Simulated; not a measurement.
Intended: C$_{2}$H$_{2}$Cl, charge -1, singlet, at the geometry of the source list (a gas-phase anion, which may not be bound at this level), HF/6-31G**.

The input:
Input:
```yaml
crystal:
  periodic: [false, false, false]
  atoms:
    - {symbol: C, position_ang: [-0.30653300, -0.14551000, 0.00000000]}
    - {symbol: C, position_ang: [0.99669000, 0.12698100, 0.00000000]}
    - {symbol: Cl, position_ang: [-0.93808800, -1.75650600, 0.00000000]}
    - {symbol: H, position_ang: [-1.07763100, 0.61543700, 0.00000000]}
    - {symbol: H, position_ang: [1.32556300, 1.15959900, 0.00000000]}
basis:
  gaussian:
    orbitals: 6-31G__.json
hamiltonian:
  xc: hf
total_charge: -1.5
```
The basis file holds 6-31G** in the JSON format of the Basis Set Exchange.

It wrote (shortened):

```
Error: invalid value for `total_charge`: a molecule in open space takes a whole number
```

What went wrong, and how is it mended?

The charge isn't a whole number. The program stops before any SCF cycle: `Error: invalid value for 'total_charge': a molecule in open space takes a whole number`. Mend: a whole number.
```diff
   xc: hf
-total_charge: -1.5
+total_charge: -1
```
The mended run converges to -536.26296 Eh.
